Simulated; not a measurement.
Results of r²SCANh (PAW) for antifluorite Na₂Se.

Numerical settings: plane-wave cutoff 520 eV, 6×6×6 k mesh, Fermi–Dirac smearing 0.01 eV, scalar-relativistic PAW data made under PBE.

The direct gap at Γ against volume; x = 100 ln(V/26.009 Å³). One gap is withheld.

```tsv
V (Å³/atom)	x	gap (eV)
24.613	-5.52	3.355
25.261	-2.92	3.270
26.009	0.00	3.178
26.556	2.08	3.113
27.204	4.49	?
```

**Question.** Fit a straight line to the rows shown, give the volume deformation potential and predict the withheld gap.

**Answer.** Means of the 4 rows: x̄ = -1.590, ȳ = 3.2290 eV. Σ(x − x̄)(y − ȳ) = -1.0565 and Σ(x − x̄)² = 33.211, so the slope is -0.0318 eV per unit of x, and dE_g/d ln V = -3.2 eV. At x = 4.49: 3.2290 + (-0.0318) × (4.49 − (-1.590)) = 3.036 eV. The run gives 3.041 eV, 0.005 eV above the line.

Spin–orbit coupling is not included.

The program is a first-principles code.
